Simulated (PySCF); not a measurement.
A mixed set of molecules.

All values: CAM-B3LYP/def2-SVPD (PySCF) at GFN2-xTB geometries, gas phase, one conformer each. Core orbitals are frozen in the response; Δα² is half the sum of the squared differences of the principal polarisabilities.

Question: Rank by polarisability anisotropy Δα, lowest first.
A. `[O:1]=[CH:2][c:3]1[nH:4][cH:5][cH:6][p:7]1` with O1–C2–C3–N4 0°
B. `[CH2:1]=[P:2][CH2:3][C:4]([CH3:5])=[O:6]` with C1–P2–C3–C4 59°, P2–C3–C4–C5 83°
C. `C(#C[SiH2]F)C`
D. `CN=[PH3]`
E. `[CH2:1]=[CH:2][C@H:3]1[CH:4]=[N:5]1` with C1–C2–C3–C4 153°
F. `[CH3:1][S:2](=[O:3])(=[O:4])[C@@H:5]1[CH2:6][C:7](=[O:8])[O:9]1` with C1–S2–C5–C6 145°

Answer: D (2.81 Å³), B (3.09 Å³), F (3.46 Å³), E (4.91 Å³), C (5.91 Å³), A (7.90 Å³).

Question: Rank by HOMO–LUMO gap, highest first.
A. `CN=[PH3]`
B. `C(=O)(CP=C)C`
C. `C1=N[C@H]1C=C`
D. `[C@@H]1(S(=O)(=O)C)CC(O1)=O`
E. `CC1=C[P@]1(C)=O`
F. `c1pc([nH]c1)C=O`

Answer: D (10.64 eV), E (9.19 eV), A (8.66 eV), C (8.52 eV), B (7.77 eV), F (7.20 eV).

Question: Rank by HOMO energy, highest first.
A. `C=C[C@@H]1N=C1`
B. `CS(=O)(=O)[C@@H]1CC(=O)O1`
C. `C=CN1CCN[SiH2]1`
D. `C=PCC(C)=O`
E. `[PH3]=NC`
F. `CC#C[SiH2]F`

Answer: C (-7.10 eV), E (-7.57 eV), A (-8.32 eV), D (-8.56 eV), F (-9.33 eV), B (-10.08 eV).

All values together:

```
                   SMILES    formula  μ (D)  HOMO (eV)  LUMO (eV)  α (Å³)  Δα (Å³)  electrons  α per electron (Å³)
            O=Cc1[nH]ccp1    C4H4NOP   3.05      -8.29      -1.09   12.20     7.90         58                0.210
            C=C[C@H]1C=N1      C4H5N   2.25      -8.32       0.20    7.87     4.91         36                0.219
                 CN=[PH3]      CH6NP   2.61      -7.57       1.09    7.15     2.81         34                0.210
              CC#C[SiH2]F    C3H5FSi   2.76      -9.33       0.50    9.01     5.91         46                0.196
          CC1=C[P@]1(C)=O     C4H7OP   4.66      -8.50       0.68   10.58     3.13         54                0.196
               C=PCC(C)=O     C4H7OP   2.10      -8.56      -0.79   11.23     3.09         54                0.208
      C=COC(=C)S(=O)(=O)O    C4H6O4S   2.80      -8.67      -0.05   11.99     3.15         78                0.154
CS(=O)(=O)[C@@H]1CC(=O)O1    C4H6O4S   3.46     -10.08       0.55   11.41     3.46         78                0.146
          C=CN1CCN[SiH2]1  C4H10N2Si   1.99      -7.10       0.97   12.98     4.99         62                0.209
```

Conformers: `[O:1]=[CH:2][c:3]1[nH:4][cH:5][cH:6][p:7]1` with O1–C2–C3–N4 0°; `[CH2:1]=[CH:2][C@H:3]1[CH:4]=[N:5]1` with C1–C2–C3–C4 153°; `[CH2:1]=[P:2][CH2:3][C:4]([CH3:5])=[O:6]` with C1–P2–C3–C4 59°, P2–C3–C4–C5 83°; `[CH2:1]=[CH:2][O:3][C:4](=[CH2:5])[S:6](=[O:7])(=[O:8])[OH:9]` with C1–C2–O3–C4 20°, C2–O3–C4–C5 -138°, O3–C4–S6–O7 15°, C4–S6–O9–H -109°; `[CH3:1][S:2](=[O:3])(=[O:4])[C@@H:5]1[CH2:6][C:7](=[O:8])[O:9]1` with C1–S2–C5–C6 145°; `[CH2:1]=[CH:2][N:3]1[CH2:4][CH2:5][NH:6][SiH2:7]1` with C1–C2–N3–C4 0°, C2–N3–C4–C5 -171°, N3–C4–C5–N6 -30°, C4–C5–N6–Si7 30°, C5–N6–Si7–N3 -17°.

Question: How closely does the mean polarisability follow the number of electrons in this set?

Answer: The correlation coefficient is 0.82; α per electron runs from 0.146 to 0.219 Å³.

Timing: 9 timed runs behind this (TDDFT CAM-B3LYP/def2-SVPD; inputs of 9 to 17 atoms) took 6.2 s to 2 min of wall time each (median 27 s), on one thread of Arm Neoverse N1 or Arm Neoverse V1 (where recorded). Some hosts were shared with other jobs.
